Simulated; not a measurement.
A nudged elastic band was laid between two geometries of BH4N (6 atoms, charge 0, multiplicity 1).

These are results of an electronic-structure code, RKS B3LYP-D4/def2-SVP, not measurements.

- movable images: 9
- climbing image: yes
- spring: 5.0 eV/Å²
- optimiser: quadratic models (default)
- start path: through a guess of the saddle point
- force threshold: 0.03 eV/Å
- iteration limit: 60
- end points: relaxed

Image 0:

```xyz
6
Properties=species:S:1:pos:R:3
B 0.435 0.016 0.112
N 0.724 -0.016 1.471
H 0.018 -0.137 2.188
H 1.662 0.080 1.843
H 1.336 0.164 -0.678
H -0.712 -0.106 -0.249
```

Image 10:

```xyz
6
Properties=species:S:1:pos:R:3
B 0.046 0.322 -0.351
N 0.941 -0.137 0.997
H 0.550 -0.735 1.749
H 1.164 0.781 1.410
H 1.839 -0.524 0.703
H -1.076 0.293 0.180
```

**Question.** Which bonds break or form, and what moves?

**Answer.** Bonds broken: B1–H5. Bonds formed: N2–H5.

**Question.** What energy profile does the band end with?

**Answer.** The forces met the threshold. The highest image is number 6 of 0 to 10, 4.91 eV above the first end and 0.37 eV above the last; the last end lies 4.55 eV above the first. Neighbouring images differ by up to 1.6 eV, so the band resolves the path poorly. A vibrational analysis at the climbing image gives one clearly imaginary mode, 1352i cm⁻¹: a first-order saddle point. The orbitals stay closed-shell, which can raise the energy where a bond breaks towards radicals; this wasn't checked here.

| image | path coordinate (Å) | energy (eV) | B1–H5 (Å) | N2–H5 (Å) |
| --- | --- | --- | --- | --- |
| 0 | 0.00 | 0.00 | 1.21 | 2.24 |
| 1 | 0.28 | 0.12 | 1.20 | 2.17 |
| 2 | 0.57 | 0.50 | 1.20 | 2.07 |
| 3 | 0.85 | 1.29 | 1.20 | 1.90 |
| 4 | 1.14 | 2.64 | 1.24 | 1.67 |
| 5 | 1.42 | 4.22 | 1.36 | 1.41 |
| 6 | 1.70 | 4.91 | 1.54 | 1.16 |
| 7 | 2.04 | 4.62 | 1.89 | 1.04 |
| 8 | 2.38 | 4.55 | 2.16 | 1.03 |
| 9 | 2.72 | 4.56 | 2.20 | 1.02 |
| 10 | 3.06 | 4.55 | 2.25 | 1.02 |

**Question.** What is the geometry of the highest image?

**Answer.** 
```xyz
6
Properties=species:S:1:pos:R:3
B 0.227 0.500 -0.118
N 0.809 -0.021 1.197
H 0.331 -0.583 1.940
H 1.587 0.507 1.595
H 1.398 -0.419 0.281
H -0.889 0.016 -0.207
```

Time of the run: 80 s on 1 thread of Intel(R) Xeon(R) Platinum 8559C (Emerald Rapids) (shared host), peak memory 0.11 GiB.
